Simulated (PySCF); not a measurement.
Ligands exchanged one at a time, B Cl-CH3. All species are isolated molecules in the gas phase. Strings in code marks are SMILES.

The numbers are results of PBE0-D4/def2-TZVP in PySCF 2.14.0, not measurements. All candidates: neutral, multiplicity 1. Delta-SCF ions had no search for a lower state. Excitations are Tamm–Dancoff values on a coarser integration grid. The basis has no diffuse functions, so Rydberg states are missing or too high.

- vertical ionisation energy (Delta-SCF) = 10.63 eV
- S1 excitation (TDA) = 6.53 eV
- dipole moment = 0.04 D

Question: Say which member has these values.
A. `CB(C)C`
B. `ClB(Cl)Cl`
C. `CB(C)Cl`
D. `CB(Cl)Cl`

Answer: A, `CB(C)C`. The others give `CB(C)Cl`: 10.53 eV, 5.84 eV, 1.60 D; `CB(Cl)Cl`: 11.26 eV, 6.03 eV, 1.43 D; `ClB(Cl)Cl`: 11.31 eV, 5.72 eV, 0.00 D
